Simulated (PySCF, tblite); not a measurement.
# C4H5NS: protonation, NMR shifts

Wanted: protonation, NMR shifts for C4H5NS (`Cc1nccs1`).

Programs: tblite 0.8.0 and PySCF 2.14.0, with routines of our own; each step states its level. All values are computed. Atoms count from 0.

## (1) The starting structure

11 atoms, charge 0, multiplicity 1; geometry from: start built from the parent or by distance geometry.

## (2) Geometry optimisation with GFN2-xTB

The job: settings as JSON, then the geometry in Å.

```
{"job": {"kind": "relax", "xc": "GFN2-xTB", "basis": "xTB"}, "charge": 0, "multiplicity": 1}
C      2.025900    -0.035700     0.114000
C      0.502900     0.101100    -0.031500
N     -0.310200    -0.886100     0.261200
C     -1.607000    -0.642300     0.090100
C     -1.946800     0.596700    -0.307100
S     -0.402300     1.475000    -0.521000
H      2.173000    -0.788600     0.901100
H      2.454200     0.950500     0.474200
H      2.494700    -0.294200    -0.850000
H     -2.393100    -1.417700     0.316900
H     -2.980400     0.946500    -0.499800
```

On the command line:

```bash
$ OMP_NUM_THREADS=1 python redox_run.py task.json out
```

The driver reads the jobs from task.json and runs them one after another.

The log of the run:

```text
step      E/eV     max force
  0    -469.55712    1.780
  1    -469.74219    0.992
  2    -469.84026    0.870
  3    -469.89541    0.455
  4    -469.91219    0.499
  5    -469.93388    0.334
  6    -469.94817    0.462
  7    -469.96031    0.470
  8    -469.96872    0.286
  9    -469.97236    0.226
 10    -469.97440    0.137
 11    -469.97611    0.147
 12    -469.97785    0.137
 13    -469.97958    0.148
 14    -469.98113    0.152
 15    -469.98249    0.112
 16    -469.98365    0.103
 17    -469.98451    0.088
 18    -469.98504    0.072
 19    -469.98532    0.052
 20    -469.98547    0.037
 21    -469.98556    0.024
 22    -469.98563    0.021
 23    -469.98566    0.019
 24    -469.98569    0.015
 25    -469.98572    0.013
 26    -469.98574    0.013
 27    -469.98576    0.012
 28    -469.98578    0.014
 29    -469.98580    0.018
 30    -469.98584    0.022
 31    -469.98589    0.026
 32    -469.98595    0.022
 33    -469.98599    0.015
 34    -469.98601    0.014
 35    -469.98603    0.012
 36    -469.98605    0.014
 37    -469.98607    0.013
 38    -469.98609    0.014
 39    -469.98612    0.018
 40    -469.98616    0.022
 41    -469.98622    0.027
 42    -469.98630    0.026
 43    -469.98639    0.026
 44    -469.98648    0.026
 45    -469.98664    0.052
 46    -469.98691    0.081
 47    -469.98725    0.092
 48    -469.98760    0.065
 49    -469.98786    0.075
 50    -469.98801    0.100
 51    -469.98833    0.066
 52    -469.98871    0.076
 53    -469.98901    0.032
 54    -469.98934    0.034
 55    -469.98955    0.032
 56    -469.98962    0.032
 57    -469.98973    0.019
 58    -469.98981    0.019
 59    -469.98986    0.014
 60    -469.98987    0.014
 61    -469.98989    0.013
 62    -469.98991    0.014
 63    -469.98992    0.011
 64    -469.98993    0.009
```

Step by step: (not every step is listed)

```
step  energy from step 0 (eV)  largest force (eV/Å)
   0                   0.0000                1.7805
   1                  -0.1851                0.9923
   2                  -0.2831                0.8702
   3                  -0.3383                0.4551
   4                  -0.3551                0.4988
   5                  -0.3768                0.3344
   6                  -0.3911                0.4615
   7                  -0.4032                0.4695
   8                  -0.4116                0.2863
  13                  -0.4225                0.1480
  18                  -0.4279                0.0717
  23                  -0.4285                0.0193
  28                  -0.4287                0.0138
  33                  -0.4289                0.0146
  38                  -0.4290                0.0144
  43                  -0.4293                0.0257
  48                  -0.4305                0.0646
  53                  -0.4319                0.0322
  58                  -0.4327                0.0191
  59                  -0.4327                0.0136
  60                  -0.4327                0.0142
  61                  -0.4328                0.0132
  62                  -0.4328                0.0136
  63                  -0.4328                0.0114
  64                  -0.4328                0.0085
```

Distances of close pairs at the start and the end, largest changes first:

```
  bond  before (Å)  after (Å)  change (Å)
 C4–S5       1.790      1.721      -0.068
 C0–C1       1.536      1.480      -0.056
 C3–H9       1.127      1.075      -0.053
 C0–H7       1.134      1.089      -0.045
 C1–S5       1.717      1.761      +0.045
C4–H10       1.108      1.071      -0.037
 C1–N2       1.312      1.281      -0.031
 N2–C3       1.331      1.355      +0.024
```

The final coordinates are the input of the step that follows.

## (3) Vibrational analysis with GFN2-xTB

The job: settings as JSON, then the geometry in Å.

```
{"job": {"kind": "ir", "xc": "GFN2-xTB", "basis": "xTB"}, "charge": 0, "multiplicity": 1}
C      1.941926    -0.006695     0.123252
C      0.465451     0.011122     0.019627
N     -0.314969    -0.926485     0.411433
C     -1.620789    -0.639883     0.193675
C     -1.860256     0.561677    -0.387667
S     -0.379354     1.388095    -0.681737
H      2.254580    -0.931279     0.600930
H      2.292454     0.841227     0.710415
H      2.393098     0.058491    -0.866156
H     -2.365870    -1.358031     0.483268
H     -2.795423     1.007104    -0.658968
```

The log of the run:

```text
mode    cm-1     km/mol
  1      71.7      0.40
  2     228.9      3.11
  3     295.3      2.59
  4     459.7      0.20
  5     553.6      1.88
  6     581.5      8.79
  7     631.1      8.70
  8     753.4      5.09
  9     765.4     12.65
 10     826.1      2.36
 11     868.9      2.17
 12     985.1     21.69
 13    1024.2      8.69
 14    1055.8      0.24
 15    1116.4     80.03
 16    1177.6     60.25
 17    1300.5     25.36
 18    1389.3     12.83
 19    1454.2     11.75
 20    1455.4     12.74
 21    1469.8      4.12
 22    1591.5     90.62
 23    3005.8     10.30
 24    3018.0      6.97
 25    3055.1      5.77
 26    3136.9     12.73
 27    3173.7      7.22
ZPE 212.006  H(298)-E 229.767  G(298)-E 134.347 kJ/mol  S 320.04 J/(mol K)
```

The strongest bands and the atoms that carry them (share of the mass-weighted mode):

```
cm⁻¹  km/mol                               atoms
 985    21.7  C0 19 %, H6 19 %, N2 18 %, H7 14 %
1116    80.0  H9 30 %, C1 24 %, H6 15 %, N2 10 %
1178    60.2           H9 32 %, C1 29 %, N2 14 %
1300    25.4           C3 39 %, N2 28 %, C4 14 %
1389    12.8  H7 26 %, H8 26 %, H6 26 %, C0 21 %
1455    12.7           H8 49 %, H7 26 %, H6 16 %
1592    90.6                    C1 59 %, N2 32 %
3137    12.7                             H9 90 %
```

## (4) Geometry optimisation at PBE0-D3(BJ)/def2-SVP

Settings changed since step 3:

```diff
@@ -1,2 +1,2 @@
-{"job": {"kind": "ir", "xc": "GFN2-xTB", "basis": "xTB"}, "charge": 0, "multiplicity": 1}
+{"job": {"xc": "PBE0", "basis": "def2-SVP", "d3": "d3bj", "grid": 1, "kind": "geom"}, "charge": 0, "multiplicity": 1}
 C      1.941926    -0.006695     0.123252
```

The log of the run:

```text
step   0  E = -607.71851235  max force = 0.015960
step   1  E = -607.72005411  max force = 0.001543
step   2  E = -607.72006650  max force = 0.000081
optimisation converged
```

It took 13 s on 1 thread of Arm Neoverse V1, shared host; peak memory 0.47 GiB.

Relaxation path:

```
step  energy from step 0 (eV)  largest force component (eV/Å)
   0                   0.0000                          0.8207
   1                  -0.0420                          0.0793
   2                  -0.0423                          0.0042
```

Distances of close pairs at the start and the end, largest changes first:

```
  bond  before (Å)  after (Å)  change (Å)
C4–H10       1.071      1.089      +0.018
 C1–N2       1.281      1.299      +0.018
 C3–H9       1.075      1.092      +0.017
 C1–S5       1.761      1.747      -0.015
 C0–H8       1.089      1.101      +0.012
 C0–H7       1.089      1.101      +0.011
 C0–H6       1.087      1.097      +0.011
 C3–C4       1.356      1.367      +0.011
```

The next job starts from the end point, and lists it.

```
                         at the end point                value
  point group (found at 0.08 Å tolerance)                   Cs
rotational constants (GHz, main isotopes)  5.333, 3.276, 2.055
                        dipole moment (D)                 1.20
```

## (5) Harmonic vibrations (C4H5NS): PBE0-D3(BJ)/def2-SVP

The job: settings as JSON, then the geometry in Å.

```
{"job": {"xc": "PBE0", "basis": "def2-SVP", "d3": "d3bj", "grid": 2, "kind": "hessian"}, "charge": 0, "multiplicity": 1}
C      1.954225     0.008782     0.126213
C      0.468485     0.022553     0.018976
N     -0.310290    -0.935074     0.424001
C     -1.624337    -0.645950     0.193598
C     -1.871926     0.558963    -0.402214
S     -0.385297     1.372075    -0.688221
H      2.253740    -0.929652     0.609973
H      2.325706     0.853253     0.726705
H      2.432129     0.066187    -0.863898
H     -2.394857    -1.362608     0.483803
H     -2.828799     0.998562    -0.678434
```

The log of the run:

```text
coarse grid: 10136 points
cycle   1  E = -607.6244778954  dE =  9.434e-01  |g| = 3.471e-01  |ddm| = 3.744e+00
cycle   2  E = -607.5774243900  dE =  4.705e-02  |g| = 5.691e-01  |ddm| = 1.040e+00
cycle   3  E = -607.6544618364  dE = -7.704e-02  |g| = 9.158e-02  |ddm| = 7.091e-01
cycle   4  E = -607.6564403895  dE = -1.979e-03  |g| = 2.785e-02  |ddm| = 1.197e-01
cycle   5  E = -607.6566167535  dE = -1.764e-04  |g| = 9.891e-03  |ddm| = 3.569e-02
cycle   6  E = -607.6566389664  dE = -2.221e-05  |g| = 3.988e-03  |ddm| = 1.348e-02
cycle   7  E = -607.6566432149  dE = -4.248e-06  |g| = 9.334e-04  |ddm| = 5.104e-03
final grid: 94432 points
cycle   8  E = -607.7200471368  dE = -8.049e-06  |g| = 9.395e-03  |ddm| = 2.501e-02
cycle   9  E = -607.7200070876  dE =  4.005e-05  |g| = 1.498e-02  |ddm| = 2.939e-02
cycle  10  E = -607.7200703873  dE = -6.330e-05  |g| = 2.308e-03  |ddm| = 2.072e-02
cycle  11  E = -607.7200717669  dE = -1.380e-06  |g| = 2.704e-04  |ddm| = 2.468e-03
cycle  12  E = -607.7200717850  dE = -1.808e-08  |g| = 8.242e-05  |ddm| = 4.103e-04
cycle  13  E = -607.7200717866  dE = -1.595e-09  |g| = 2.051e-05  |ddm| = 8.935e-05
cycle  14  E = -607.7200717867  dE = -1.193e-10  |g| = 2.678e-06  |ddm| = 3.220e-05
cycle  15  E = -607.7200717867  dE =  5.684e-13  |g| = 7.511e-07  |ddm| = 4.493e-06
converged SCF energy = -607.7200717867

mode    cm-1
  1      51.8
  2     246.4
  3     324.1
  4     509.8
  5     586.0
  6     630.5
  7     659.6
  8     741.2
  9     790.5
 10     897.2
 11     917.9
 12     983.0
 13    1033.1
 14    1076.5
 15    1187.8
 16    1235.6
 17    1361.9
 18    1387.0
 19    1447.4
 20    1448.8
 21    1527.9
 22    1616.1
 23    3064.2
 24    3149.7
 25    3193.0
 26    3238.3
 27    3287.1
ZPE 218.870  H(298)-E 236.198  G(298)-E 141.404 kJ/mol  S 317.94 J/(mol K)
```

It took 2.9 min on 1 thread of Arm Neoverse V1, shared host; peak memory 1.6 GiB.

Zero-point energy 218.87 kJ/mol (xTB gave 212.01).

## (6) Single point (C₄H₅NS): wB97X-D3(BJ)/def2-TZVP

Geometry: PBE0-D3(BJ)/def2-SVP.

Settings changed since step 5:

```diff
@@ -1,2 +1,2 @@
-{"job": {"xc": "PBE0", "basis": "def2-SVP", "d3": "d3bj", "grid": 2, "kind": "hessian"}, "charge": 0, "multiplicity": 1}
+{"job": {"kind": "sp", "xc": "wB97X", "basis": "def2-TZVP", "d3": "d3bj", "grid": 2}, "charge": 0, "multiplicity": 1}
 C      1.954225     0.008782     0.126213
```

The log of the run:

```text
coarse grid: 10136 points
cycle   1  E = -608.5352246001  dE =  1.252e+00  |g| = 3.949e-01  |ddm| = 2.650e+00
cycle   2  E = -608.5462290920  dE = -1.100e-02  |g| = 4.108e-01  |ddm| = 4.977e-01
cycle   3  E = -608.5788315352  dE = -3.260e-02  |g| = 5.225e-02  |ddm| = 2.370e-01
cycle   4  E = -608.5796124881  dE = -7.810e-04  |g| = 2.650e-02  |ddm| = 9.259e-02
cycle   5  E = -608.5798111042  dE = -1.986e-04  |g| = 8.071e-03  |ddm| = 3.684e-02
cycle   6  E = -608.5798357694  dE = -2.467e-05  |g| = 2.173e-03  |ddm| = 1.652e-02
cycle   7  E = -608.5798382561  dE = -2.487e-06  |g| = 1.407e-03  |ddm| = 6.198e-03
final grid: 94432 points
cycle   8  E = -608.5678191756  dE = -3.875e-05  |g| = 3.497e-03  |ddm| = 3.576e-02
cycle   9  E = -608.5678197614  dE = -5.857e-07  |g| = 3.259e-03  |ddm| = 5.612e-03
cycle  10  E = -608.5678222001  dE = -2.439e-06  |g| = 4.405e-04  |ddm| = 2.459e-03
cycle  11  E = -608.5678222429  dE = -4.287e-08  |g| = 2.583e-04  |ddm| = 6.044e-04
cycle  12  E = -608.5678222593  dE = -1.632e-08  |g| = 4.236e-05  |ddm| = 2.056e-04
cycle  13  E = -608.5678222599  dE = -6.474e-10  |g| = 2.121e-05  |ddm| = 6.998e-05
converged SCF energy = -608.5678222599
```

Run time: 12 s. Hardware: 1 thread of Arm Neoverse V1, shared host; peak memory 0.76 GiB.

## (7) Relaxing the molecule with GFN2-xTB

This step treats C₄H₆NS+, `Cc1[nH]cc[s+]1`.

The job: settings as JSON, then the geometry in Å.

```
{"job": {"kind": "relax", "xc": "GFN2-xTB", "basis": "xTB"}, "charge": 1, "multiplicity": 1}
C      1.970500     0.002700     0.120900
C      0.457800     0.031200    -0.004000
N     -0.292800    -0.942700     0.427200
C     -1.626800    -0.631300     0.173000
C     -1.875200     0.555100    -0.390900
S     -0.396300     1.370400    -0.697000
H      2.254200    -0.923800     0.599000
H      2.337200     0.862300     0.731700
H      2.441100     0.059300    -0.865100
H     -2.404200    -1.365300     0.489100
H     -2.835700     0.994600    -0.685300
H     -0.071100    -0.869700     1.431400
```

The log of the run:

```text
step      E/eV     max force
  0    -471.27957    4.477
  1    -471.55766    2.215
  2    -471.68673    1.607
  3    -471.90301    1.931
  4    -472.02619    1.474
  5    -472.22534    1.386
  6    -472.28502    1.338
  7    -472.34232    0.956
  8    -472.40159    0.505
  9    -472.42970    0.626
 10    -472.44852    0.575
 11    -472.47728    0.524
 12    -472.49770    0.402
 13    -472.51408    0.341
 14    -472.52238    0.250
 15    -472.52723    0.204
 16    -472.53062    0.178
 17    -472.53348    0.140
 18    -472.53531    0.112
 19    -472.53641    0.109
 20    -472.53728    0.098
 21    -472.53826    0.090
 22    -472.53920    0.118
 23    -472.54012    0.108
 24    -472.54093    0.085
 25    -472.54172    0.084
 26    -472.54248    0.087
 27    -472.54308    0.071
 28    -472.54347    0.054
 29    -472.54381    0.045
 30    -472.54416    0.054
 31    -472.54443    0.045
 32    -472.54456    0.029
 33    -472.54462    0.023
 34    -472.54466    0.020
 35    -472.54469    0.019
 36    -472.54471    0.009
 37    -472.51238    0.845
 38    -472.53623    0.423
 39    -472.54449    0.259
 40    -472.54559    0.153
 41    -472.54625    0.051
 42    -472.54632    0.028
 43    -472.54636    0.012
 44    -472.54638    0.008
```

Along the way: (not every step is listed) (the energy doesn't fall at every step)

```
step  energy from step 0 (eV)  largest force (eV/Å)
   0                   0.0000                4.4774
   1                  -0.2781                2.2148
   2                  -0.4072                1.6070
   3                  -0.6234                1.9315
   4                  -0.7466                1.4740
   5                  -0.9458                1.3860
   6                  -1.0054                1.3385
   7                  -1.0627                0.9556
   8                  -1.1220                0.5052
  11                  -1.1977                0.5236
  14                  -1.2428                0.2505
  17                  -1.2539                0.1405
  20                  -1.2577                0.0982
  23                  -1.2606                0.1083
  26                  -1.2629                0.0870
  29                  -1.2642                0.0447
  32                  -1.2650                0.0292
  35                  -1.2651                0.0186
  38                  -1.2567                0.4229
  39                  -1.2649                0.2586
  40                  -1.2660                0.1530
  41                  -1.2667                0.0510
  42                  -1.2668                0.0279
  43                  -1.2668                0.0118
  44                  -1.2668                0.0081
```

Close pairs (by a distance rule), those that changed most:

```
  bond  before (Å)  after (Å)  change (Å)
 C0–C1       1.518      1.472      -0.046
 C3–H9       1.115      1.074      -0.041
 C1–S5       1.733      1.703      -0.030
 N2–C3       1.393      1.364      -0.029
 C1–N2       1.303      1.329      +0.026
C4–H10       1.097      1.072      -0.025
 C0–H7       1.116      1.093      -0.024
N2–H11       1.031      1.015      -0.016
```

The final coordinates are the input of the step that follows.

## (8) Infrared spectrum with GFN2-xTB

The job: settings as JSON, then the geometry in Å.

```
{"job": {"kind": "ir", "xc": "GFN2-xTB", "basis": "xTB"}, "charge": 1, "multiplicity": 1}
C      1.951470     0.062640     0.152161
C      0.487653     0.105328     0.003541
N     -0.348780    -0.751736     0.579925
C     -1.670889    -0.521402     0.334842
C     -1.863860     0.552764    -0.459616
S     -0.363101     1.271850    -0.900104
H      2.294076    -0.931870     0.430193
H      2.272347     0.759817     0.929706
H      2.442791     0.367245    -0.769725
H     -2.424599    -1.161527     0.754771
H     -2.793522     0.956059    -0.808564
H     -0.031417    -1.520923     1.161328
```

The log of the run:

```text
mode    cm-1     km/mol
  1     -16.5      1.27
  2     222.9      0.15
  3     300.8      0.31
  4     460.2      3.42
  5     539.6      2.85
  6     545.3      0.88
  7     715.1      8.71
  8     718.9    100.08
  9     746.5      3.03
 10     791.2     22.66
 11     824.1      3.24
 12     856.9      7.31
 13     979.5      6.83
 14    1001.1     18.17
 15    1055.9      4.02
 16    1096.2     15.62
 17    1185.2     11.12
 18    1220.5     52.76
 19    1319.2     23.20
 20    1384.5     83.16
 21    1416.8     26.21
 22    1427.5     20.34
 23    1480.7     27.56
 24    1523.1     21.35
 25    2986.0      8.12
 26    3045.7      5.71
 27    3048.2      3.78
 28    3148.5     20.31
 29    3177.7     34.68
 30    3365.7     97.13
ZPE 242.842  H(298)-E 261.228  G(298)-E 163.686 kJ/mol  S 327.16 J/(mol K)
```

The strongest bands and the atoms that carry them (share of the mass-weighted mode):

```
cm⁻¹  km/mol                                atoms
 719   100.1                    H11 78 %, N2 15 %
1220    52.8           C1 45 %, C3 13 %, H11 12 %
1319    23.2  C3 26 %, N2 23 %, C1 16 %, H11 13 %
1384    83.2   H7 37 %, H8 26 %, H6 21 %, C0 15 %
1417    26.2            H7 40 %, H6 35 %, H8 20 %
1481    27.6                     C1 45 %, N2 28 %
3178    34.7                             H10 87 %
3366    97.1                             H11 93 %
```

## (9) Relaxing the molecule at PBE0-D3(BJ)/def2-SVP

This step treats C4H6NS+, `Cc1[nH]cc[s+]1`.

Settings changed since step 8:

```diff
@@ -1,2 +1,2 @@
-{"job": {"kind": "ir", "xc": "GFN2-xTB", "basis": "xTB"}, "charge": 1, "multiplicity": 1}
+{"job": {"xc": "PBE0", "basis": "def2-SVP", "d3": "d3bj", "grid": 1, "kind": "geom"}, "charge": 1, "multiplicity": 1}
 C      1.951470     0.062640     0.152161
```

The log of the run:

```text
step   0  E = -608.08645277  max force = 0.012044
step   1  E = -608.08758867  max force = 0.002871
step   2  E = -608.08761351  max force = 0.000373
step   3  E = -608.08762254  max force = 0.000455
step   4  E = -608.08764304  max force = 0.004245
step   5  E = -608.08769692  max force = 0.001607
step   6  E = -608.08771147  max force = 0.001053
step   7  E = -608.08771907  max force = 0.000179
optimisation converged
```

Run time: 38 s. Hardware: 1 thread of Arm Neoverse V1, shared host; peak memory 0.53 GiB.

Along the way:

```
step  energy from step 0 (eV)  largest force component (eV/Å)
   0                   0.0000                          0.6193
   1                  -0.0309                          0.1476
   2                  -0.0316                          0.0192
   3                  -0.0318                          0.0234
   4                  -0.0324                          0.2183
   5                  -0.0339                          0.0826
   6                  -0.0343                          0.0541
   7                  -0.0345                          0.0092
```

Close pairs (by a distance rule), those that changed most:

```
  bond  before (Å)  after (Å)  change (Å)
C4–H10       1.072      1.090      +0.018
 C3–H9       1.074      1.089      +0.015
 C0–H6       1.088      1.101      +0.013
 N2–C3       1.364      1.375      +0.010
 C0–H7       1.093      1.103      +0.010
 C0–H8       1.088      1.097      +0.009
 C0–C1       1.472      1.480      +0.008
 C1–S5       1.703      1.696      -0.007
```

The next job starts from the end point, and lists it.

```
                         at the end point                value
  point group (found at 0.08 Å tolerance)                   C1
rotational constants (GHz, main isotopes)  5.238, 3.205, 2.014
```

(Continued in part 2 of 4.)
